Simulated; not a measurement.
`CCCC(O)CC` + `CC(O)(F)F` → `CCC(O)(F)F` + `CCCC(C)O`  (formal exchange of groups at a C–C bond)

Program: an electronic-structure code. Geometries: PBE0-D4/def2-TZVP. ΔE: electronic, gas phase. CCSD(T)/CBS is the MP2 limit (def2-TZVPP, def2-QZVPP) plus CCSD(T) − MP2 in def2-TZVPP, frozen cores. DFT in def2-TZVPP. B3LYP here is the variant with VWN-RPA as its local correlation; programs differ in this. One conformer a species, not always the lowest.

Q: Is it downhill or uphill in electronic energy at CCSD(T)/CBS, and by how much? (Best estimate.)

A: The calculation gave: Nearly level: ΔE = 0.0 kcal/mol.

Q: What do these levels give: r2SCAN-D4, ωB97X-V, ωB97M-V, B2PLYP, r2SCAN, PBE0, B3LYP, HF/def2-TZVPP, CCSD(T)/def2-TZVPP, HF/def2-QZVPP, MP2/def2-QZVPP, MP2/CBS(def2)? (An estimate is asked.)

A: the program gave: r2SCAN-D4 0.3, ωB97X-V 0.2, ωB97M-V 0.2, B2PLYP 0.2, r2SCAN 0.3, PBE0 0.3, B3LYP 0.2, HF/def2-TZVPP 0.1, CCSD(T)/def2-TZVPP 0.2, HF/def2-QZVPP 0.0, MP2/def2-QZVPP 0.1, MP2/CBS(def2) 0.1 kcal/mol.

Largest T1 diagnostic among the species: 0.011.

Wall-clock time of a run on species here: PBE0-D4/def2-TZVP vibrational analysis, 2.6 min. It ran on 2 threads of Arm Neoverse V1. Shared host; development build.
